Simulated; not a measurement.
# CH5N2 (charge +1): ladder of basis sets from a Python script

Aim: a ladder of basis sets, for CH5N2 (charge +1), run from a script.

All numbers are computed with an electronic-structure code through its Python package. The levels of theory stand in the script.

## 1. Starting point

Bond lengths: N1–C2 1.303 Å, C2–N3 1.303 Å, N1–H4 1.014 Å, N1–H5 1.011 Å, C2–H6 1.087 Å, N3–H7 1.011 Å, N3–H8 1.014 Å. Angles: N1–C2–N3 124.5°, N1–C2–H6 117.7°, N3–C2–H6 117.7°, C2–N1–H4 121.8°, C2–N1–H5 121.3°, H4–N1–H5 116.9°, C2–N3–H7 121.4°, C2–N3–H8 121.8°, H7–N3–H8 116.9°.

No structure file is read: the coordinates are typed or built in the script.

## 2. The code

The input, ch5n2.py:

```python
'''How the energy of CH5N2(+) converges with the basis.'''

from dataclasses import dataclass
import logging
import sys

import dft as az

logging.basicConfig(stream=sys.stdout, format='[%(levelname)s] %(message)s')
log = logging.getLogger('calc')
log.setLevel(logging.INFO)


@dataclass(frozen=True)
class Options:
    functional: str = 'hf'
    charge: int = 1


settings = Options()

molecule = (
    az.Crystal.molecule()
    .atom('N', [-0.52566, 0.78758, -0.67783])
    .atom('C', [-0.03299, 0.21618, 0.38392])
    .atom('N', [0.55018, -0.94845, 0.39213])
    .atom('H', [-0.48364, 0.34675, -1.58978])
    .atom('H', [-0.96919, 1.69464, -0.62891])
    .atom('H', [-0.11399, 0.74798, 1.32836])
    .atom('H', [0.9164, -1.34759, 1.2456])
    .atom('H', [0.65888, -1.49708, -0.45349])
)

job = molecule.calculation().functional(settings.functional).charge(settings.charge)

energies = {}
for basis in ['cc-pVDZ', 'cc-pVTZ']:
    rep = job.basis(gaussian=basis).run(threads=1, backend='cpu').report
    size = rep['n_frozen'] + rep['n_occupied'][0] + rep['n_virtual'][0]
    energies[basis] = (rep['reference_energy_ev'] / 27.211386246, rep['free_energy_ev'] / 27.211386246)
    log.info(f'{basis:14s} {size:4d} orbitals  reference {energies[basis][0]:14.6f} Ha  total {energies[basis][1]:14.6f} Ha')

last = energies['cc-pVTZ'][1]
for basis, (_, total) in energies.items():
    log.info(f'{basis:14s} lies {27.211386 * (total - last):9.4f} eV above cc-pVTZ')
```

## 3. The calls as engine input

The package turns the script's settings into the engine's input (first run):

```yaml
crystal:
  periodic: [false, false, false]
  atoms:
    - { symbol: "N", position_ang: [-0.52566, 0.78758, -0.67783] }
    - { symbol: C, position_ang: [-0.03299, 0.21618, 0.38392] }
    - { symbol: "N", position_ang: [0.55018, -0.94845, 0.39213] }
    - { symbol: H, position_ang: [-0.48364, 0.34675, -1.58978] }
    - { symbol: H, position_ang: [-0.96919, 1.69464, -0.62891] }
    - { symbol: H, position_ang: [-0.11399, 0.74798, 1.32836] }
    - { symbol: H, position_ang: [0.9164, -1.34759, 1.2456] }
    - { symbol: H, position_ang: [0.65888, -1.49708, -0.45349] }
basis:
  gaussian:
    orbitals: cc-pVDZ
hamiltonian:
  xc: hf
total_charge: 1.0
```

## 4. The run

Started as:

```sh
> python ch5n2.py
```

What it wrote:

```text
[INFO] cc-pVDZ          67 orbitals  reference    -149.484500 Ha  total    -149.484500 Ha
[INFO] cc-pVTZ         160 orbitals  reference    -149.529633 Ha  total    -149.529633 Ha
[INFO] cc-pVDZ        lies    1.2281 eV above cc-pVTZ
[INFO] cc-pVTZ        lies    0.0000 eV above cc-pVTZ
```

Wall time 1.5 s (1 thread of Arm Neoverse V2, shared host); peak memory 0.3 GiB.

## 5. Inputs of later runs

The engine's inputs for the other runs:

Run 2, against run 1:

```diff
@@ -14 +14 @@
-    orbitals: cc-pVDZ
+    orbitals: cc-pVTZ
```

## 6. Run by run

One row for each of the 2 runs:

```
run    basis  energy (eV)  SCF cycles  CPU time (s)
  1  cc-pVDZ   -4067.6805           9          0.23
  2  cc-pVTZ   -4068.9086          12          0.91
```

## 7. What came out

| quantity | value |
| --- | --- |
| runs compared | 2 |

**Reading.** Against cc-pVDZ: cc-pVTZ -45.1 mHa. The last step alone is -45.13 mHa. The drop along the ladder measures the basis error, and is no property of the molecule. The geometry is a force-field or estimated start, not a minimum of this method, and the last set is no limit. Much of the fall in a total is atomic energy, which cancels in bond and reaction energies.
